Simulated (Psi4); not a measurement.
**B3LYP/def2-TZVP (sweep point 3) run of [C3H5]− (SMILES C=C[CH2-])**

Aim: the vertical ionisation energy of [C3H5]− at B3LYP/def2-TZVP (sweep point 3), from 2 runs. 

The results are computed with Psi4 1.11.

### Step 1. The system as given

[C3H5]−: 8 atoms, total charge -1, spin state singlet. As SMILES, `C=C[CH2-]`. The shape is that of a GFN2-xTB optimisation.

Bond lengths: C1–C2 1.373 Å, C2–C3 1.374 Å, C1–H4 1.084 Å, C1–H5 1.085 Å, C2–H6 1.100 Å, C3–H7 1.084 Å, C3–H8 1.085 Å. Angles: C1–C2–C3 129.8°, C1–C2–H6 115.1°, C3–C2–H6 115.1°, C2–C1–H4 122.0°, C2–C1–H5 121.9°, C2–C3–H7 122.0°, C2–C3–H8 121.9°, H4–C1–H5 116.1°, H7–C3–H8 116.1°.

### Step 2. The energy at B3LYP/def2-TZVP (sweep point 3)

The input, input.in:

```
memory 1.6 GB

molecule {
  -1 1
  C     -0.442920     0.972840    -0.656060
  C      0.234840     0.220100     0.271580
  C      0.265400    -1.142430     0.444810
  H     -1.078560     0.521640    -1.409180
  H     -0.368470     2.055030    -0.681190
  H      0.847520     0.794620     0.981140
  H     -0.302810    -1.815020    -0.187050
  H      0.845000    -1.606780     1.235950
  symmetry c1
}

set {
  basis def2-TZVP
  reference rks
  puream true
  scf_type pk
  dft_radial_points 99
  dft_spherical_points 590
}

e, wfn = energy("b3lyp", return_wfn=True)
```

On the command line:

```
psi4 -n 1 input.in input.out
```

input.out:

```text
Psi4 1.11 release

   => Loading Basis Set <=

    Name: DEF2-TZVP
    Role: ORBITAL
    Keyword: BASIS

         ---------------------------------------------------------
                                   SCF
                              RKS Reference
                        1 Threads,   1525 MiB Core
         ---------------------------------------------------------

  ==> Geometry <==

    Molecular point group: c1
    Full point group: C1

    Geometry (in Angstrom), charge = -1, multiplicity = 1:

[... 141 lines left out ...]
   @RKS iter SAD:  -116.61909527384790   -1.16619e+02   0.00000e+00
[... 2 lines left out ...]
   @RKS iter   3:  -117.30980848087336   -1.70512e+00   1.08578e-03 ADIIS/DIIS
[... 2 lines left out ...]
   @RKS iter   6:  -117.31866306601481   -7.29115e-05   2.18812e-05 DIIS
[... 2 lines left out ...]
  Energy and wave function converged.
[... 34 lines left out ...]
    Nuclear Repulsion Energy =             64.9527430803541392
[... 2 lines left out ...]
    DFT Exchange-Correlation Energy =     -14.8555825374932002
[... 2 lines left out ...]
    Total Energy =                       -117.3186673742137032
[... 1 line left out ...]
Computation Completed

Properties will be evaluated at   0.000000,   0.000000,   0.000000 [a0]

Properties computed using the SCF density matrix

 Multipole Moments:

 ------------------------------------------------------------------------------------
     Multipole            Electronic (a.u.)      Nuclear  (a.u.)        Total (a.u.)
 ------------------------------------------------------------------------------------

 L = 1.  Multiply by 2.5417464519 to convert [e a0] to [Debye]
 Dipole X            :          0.2732750           -0.1257003            0.1475747
 Dipole Y            :          0.2548535           -0.1107663            0.1440872
 Dipole Z            :          0.3119219           -0.1323011            0.1796207
 Magnitude           :                                                    0.2735014

 ------------------------------------------------------------------------------------

	total time  =         13 seconds =       0.22 minutes

    Psi4 run time: 0:00:12.45
```

It took 13 s on 1 thread of AMD EPYC 9R45 (Zen 5), shared host; peak memory 0.78 GiB.

### Step 3. Doublet neutral C3H5 at the same level

The input, input.in:

```
memory 1600 mb

molecule system {
  0 2
  C     -0.442920     0.972840    -0.656060
  C      0.234840     0.220100     0.271580
  C      0.265400    -1.142430     0.444810
  H     -1.078560     0.521640    -1.409180
  H     -0.368470     2.055030    -0.681190
  H      0.847520     0.794620     0.981140
  H     -0.302810    -1.815020    -0.187050
  H      0.845000    -1.606780     1.235950
  symmetry c1
}

set reference uks
set puream true
set scf_type pk
set dft_radial_points 99
set dft_spherical_points 590
set maxiter 150

e_tot = energy("b3lyp/def2-TZVP")
print_variables()
```

On the command line:

```
psi4 input.in input.out -n 1
```

input.out:

```text
Psi4 1.11 release

   => Loading Basis Set <=

    Name: DEF2-TZVP
    Role: ORBITAL
    Keyword: BASIS

         ---------------------------------------------------------
                                   SCF
                              UKS Reference
                        1 Threads,   1525 MiB Core
         ---------------------------------------------------------

  ==> Geometry <==

    Molecular point group: c1
    Full point group: C1

    Geometry (in Angstrom), charge = 0, multiplicity = 2:

[... 142 lines left out ...]
   @UKS iter   1:  -116.95411987310409   -3.35025e-01   6.60507e-03 ADIIS/DIIS
[... 4 lines left out ...]
   @UKS iter   6:  -117.30957277404919   -5.78957e-05   2.26158e-05 DIIS
[... 4 lines left out ...]
  Energy and wave function converged.
[... 12 lines left out ...]
   @S   Observed:                5.000000000E-01
[... 48 lines left out ...]
    Two-Electron Energy =                 117.0569966349021342
[... 27 lines left out ...]
 Dipole X            :          0.1347726           -0.1257003            0.0090723
[... 26 lines left out ...]
  "SCF TOTAL ENERGY"            =>    -117.309590205574
[... 5 lines left out ...]
  Array Variable Map:
  ----------------------------------------------------------------------------
  "CURRENT DIPOLE"              =>       0.009072300438 ... 0.015433226542 1 by 3
  "SCF DIPOLE"                  =>       0.009072300438 ... 0.015433226542 1 by 3
  "SCF TOTAL ENERGIES"          =>    -116.619095273848 ... -117.309590205574 1 by 11

    Psi4 run time: 0:00:23.21
```

It took 24 s on 1 thread of AMD EPYC 9R45 (Zen 5), shared host; peak memory 0.79 GiB.

### Step 4. What came out

At B3LYP/def2-TZVP (sweep point 3):

| quantity | value |
| --- | --- |
| singlet [C3H5]−: total energy | -117.31867 Eh |
| singlet [C3H5]−: HOMO energy | 1.95 eV |
| singlet [C3H5]−: LUMO energy | 6.53 eV |
| singlet [C3H5]−: HOMO–LUMO gap | 4.58 eV |
| doublet neutral C3H5: total energy | -117.30959 Eh |
| doublet neutral C3H5: dipole moment | 0.05 D |
| doublet neutral C3H5: HOMO energy (highest over α and β) | -5.64 eV |
| doublet neutral C3H5: LUMO energy (lowest over α and β) | -2.45 eV |
| doublet neutral C3H5: ⟨S²⟩ | 0.777 |
| vertical ionisation energy (to the doublet neutral) | 0.247 eV |

In words: Removing an electron at fixed nuclei costs 0.25 eV (23.8 kJ/mol). −ε(HOMO) before ionisation, -1.95 eV, is 2.20 eV below this ionisation energy. The HOMO of this anion lies above zero, so its frontier levels hang on the basis. The HOMO (singlet [C3H5]−) lies at positive energy, 1.95 eV: either the electron is unbound or self-interaction and a compact basis push the level up; values depend on the basis.
